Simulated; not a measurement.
**Relative stability**

Two relaxed structures of C$_{4}$H$_{5}$ (charge -1), closed shell (PBE0-D4/def2-TZVPD; forces vanish, vibrations not checked).

A:

```csv
atom,x (Å),y (Å),z (Å)
C1,-0.6484,0.8638,-0.2629
C2,0.7071,0.6035,-0.5265
C3,0.5448,-0.7258,0.2214
C4,-0.9187,-0.3218,0.4421
H5,-1.2868,1.7147,-0.5222
H6,1.5545,1.2923,-0.4643
H7,1.1508,-0.8243,1.1366
H8,0.6926,-1.6319,-0.3881
H9,-1.7959,-0.9705,0.3639
```

B:

C1  (-0.667, 1.028, -0.145)
C2  (0.626, 0.639, -0.330)
C3  (0.566, -0.734, 0.289)
C4  (-0.918, -0.355, 0.531)
H5  (-1.214, -0.309, 1.590)
H6  (1.481, 1.152, -0.789)
H7  (1.163, -0.915, 1.202)
H8  (0.729, -1.604, -0.374)
H9  (-1.648, -1.000, 0.018)
(Å)

Computed with an electronic-structure code (basis: def2-TZVPPD); correlated methods freeze the cores. B3LYP uses VWN-RPA correlation.

(1) Which structure is lower at CCSD(T), and by how much? (To be estimated.)

(2) Do the other methods give the same order? (A judgement: the text doesn't fix the answer.)

The T1 diagnostic stays at or below 0.016. The highest PBE0 orbital of the anion lies well above zero, so the extra electron may be unbound in the gas phase.

Answers

(1) The calculation gives: A, by 0.040 eV (electronic energy, against the other); a gap this small isn't resolved in one triple-zeta basis. By their contacts, A is C₄H₅ ([CH]1[CH][CH2][CH]1), total charge -1 and B is C₄H₅ ([C]1[CH][CH2][CH2]1), total charge -1.

(2) By the calculation: Not all: HF, CCSD give the other order.

```csv
method,E(B) − E(A) (eV)
PBE-D4,0.257
r2SCAN-D4,0.208
PBE0-D4,0.169
B3LYP-D4,0.148
wB97M-V,0.010
HF,-0.237
MP2,0.195
CCSD,-0.025
CCSD(T),0.040
```

Labels in which every atom is bracketed show which atoms are joined, not bond orders.

For scale, one of the runs: CCSD(T)/def2-TZVPPD, 233 basis functions, launched by `dft run in.yaml --threads 2 --pin off --events-out ev --progress --plain --max-ram 4352MiB`. Time: 9.5 min of wall clock on 2 CPU threads of an Arm Neoverse V2; the host was shared. Peak host memory: 1.8 GiB.
